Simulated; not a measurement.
The molecule P₂, closed-shell singlet (the spin of the measured ground state).

Constants: fifth-degree fit in 1/R to seven points, most abundant isotopes. Runs in def2 and cc sets follow the lowest solution found near the PBE0 minimum. The singlet is held restricted.

Cores are frozen in the correlated methods.

Programs: an electronic-structure code (Gaussian orbitals). Each number belongs to the level named beside it.

Energies at CCSD/def2-QZVPP:

```csv
R (Å),E (hartree)
1.749958,-681.79579305
1.797000,-681.80555829
1.840278,-681.81039765
1.889202,-681.81197178
1.938126,-681.81020904
1.994576,-681.80492802
2.060434,-681.79546490
```

With a reduced mass of 15.4869 u, find the minimum, the force constant and the constants.

A fifth-degree polynomial in 1/R puts the minimum at r_e = 1.8860 Å with force constant 615 N/m. Then ω_e = (1/2πc)√(k/μ) = 821 cm⁻¹ and B_e = h/(8π²cμr_e²) = 0.3060 cm⁻¹; the cubic and quartic terms give α_e = 0.0013 and ω_e x_e = 2.5 cm⁻¹.

Doubts at one or more of the structures used: a restricted determinant that unrestricted orbitals would lower (CCSD/def2-QZVPP).

The program is an electronic-structure code.
